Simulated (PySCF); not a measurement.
Compound: oxalyl fluoride, C₂F₂O₂.
Numbering: `[O:1]=[C:2]([F:3])[C:4](=[O:5])[F:6]`

Computed with PBE0-D3(BJ)/def2-SVP geometry optimisation, gas phase (PySCF).

(1) List the bond lengths, angles and torsions at this level.

Results:

(1) 
| bond | length (Å) | order |
| --- | --- | --- |
| O1=C2, C4=O5 | 1.178 | double |
| C2–F3, C4–F6 | 1.316 | single |
| C2–C4 | 1.530 | single |

Bonds in one row agree within 0.01 Å and their mean is given. Orders are formal, as drawn. A selection of angles:
| angle | degrees |
| --- | --- |
| O1–C2–F3 | 124.2 |
| O1–C2–C4 | 125.8 |
| F3–C2–C4 | 110.1 |

Torsions: O1–C2–C4–O5 -179° (antiperiplanar).

The 6 heavy atoms lie in one plane (0.006 Å rms).

Point group: C2h (every atom within 0.08 Å of its image). Not checked by PBE0-D3(BJ)/def2-SVP frequencies. One conformer, not necessarily the lowest.

The run took 12 s on one thread of an AMD EPYC 7R43, shared host with 256 logical CPUs at a one-minute load of 36, and the process peaked at 0.36 GiB of memory. That covers the optimisation of the geometry.
